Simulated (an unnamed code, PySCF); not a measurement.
## How the smallest direct gap on the k points sampled of zinc-blende AlP moves with the method

No measured value is used here.

```tsv
level (code)	value (eV)
LDA (unnamed code)	?
PBE (unnamed code)	3.29
HSE06 (unnamed code)	4.23
Hartree–Fock (PySCF)	10.58 ± 0.2
G0W0@PBE (PySCF)	4.23 ± 0.09
```

Task: Fill in the missing entries.

Result: 
- LDA (unnamed code), value (eV): 3.09

Computed values are for a static lattice.  A ± on a computed value is a rough bar: the spread of its extrapolation, a floor set from checks against published values, or a statistical error. Values are at the measured cell. Cutoffs and k meshes differ between the levels. The unnamed code's density-functional and Hartree–Fock values are scalar-relativistic unless marked +SOC, with PAW data made under PBE.
